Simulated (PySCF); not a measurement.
An unknown is described by computed data only.

Elements present: C, H, N and S. Monoisotopic mass: 99.0143 u.

| Item | Value |
| --- | --- |
| Rotational structure | rotational constants A, B, C: 7.360, 2.514, 1.896 GHz [PBE0-D3(BJ)/def2-SVP] |
| 13C NMR | chemical shifts (computed TMS as zero) by class: 171.6 (1 C), 161.3 (1 C), 146.1 (1 C), 13.8 (1 C) ppm [GIAO CAM-B3LYP/pcSseg-2] |
| UV, first state | lowest singlet excitation: 5.56 eV (223 nm, f = 0.125) [TDDFT CAM-B3LYP/def2-SVPD] |
| NMR, other nuclei | isotropic shieldings of nuclei other than C and H, by class: -103 (1 N), 49 (1 S) ppm [GIAO CAM-B3LYP/pcSseg-2] |
| Triplet | lowest triplet excitation (Tamm–Dancoff): 4.03 eV [TDA CAM-B3LYP/def2-SVPD] |
| Polarisability | 69.6 au [CAM-B3LYP/def2-SVPD] |

Gas-phase values; electronic properties from PySCF, density fitting. Levels stand in brackets. Isolated species at its PBE0-D3(BJ)/def2-SVP geometry, gas phase. NMR values are class means; diastereotopic atoms form classes of their own.

Question: Which formula fits the mass and the elements?

Answer: C4H5NS (calculated 99.0143). No other formula that holds each of these elements comes within 0.0003 u with a fitting electron parity and a possible valence count.

Question: What is the compound? Reason from the data.

Answer: Numbering: `[CH3:1][c:2]1[cH:3][n:4][s:5][cH:6]1`. Its formula, C4H5NS, gives 3 degrees of unsaturation: 1 ring and 2 π bonds in the structure found (Kekulé form). 4 carbons fall into 4 classes; from least to most shielded: aromatic CH next to a ring nitrogen [C3] (171.6 ppm), aromatic CH next to a ring sulfur [C6] (161.3 ppm), substituted aromatic carbon [C2] (146.1 ppm), benzylic-type carbon [C1] (13.8 ppm). The other shieldings belong to: -103 ppm, pyridine-type nitrogen [N4]; 49 ppm, ring sulfur [S5]. The optimised geometry has point group Cs and is an asymmetric top. Structure: 4-methylisothiazole, `CC1=CSN=C1`. Computed isomers that give other values at the same levels: `Nc1cccs1` (rotational constant A: 5.321 GHz; this holds for the one conformer computed); `Cc1ccns1` (rotational constant A: 5.650 GHz; this holds for the one conformer computed); `Cc1cncs1` (rotational constant A: 5.395 GHz; this holds for the one conformer computed). The assignments are read from this structure; whether some other isomer fits the data as well wasn't checked.

Wall-clock times with 11 atoms in the input: CAM-B3LYP/pcSseg-2 NMR shielding, 40 s; PBE0-D3(BJ)/def2-SVP geometry optimisation (4 runs), 30 to 58 s each; TDDFT CAM-B3LYP/def2-SVPD, 54 s. They ran on one thread of Arm Neoverse V1 or Intel Xeon 6975P-C (where recorded). Each time covers all that its run computed. Some hosts were shared, so the times are rough.
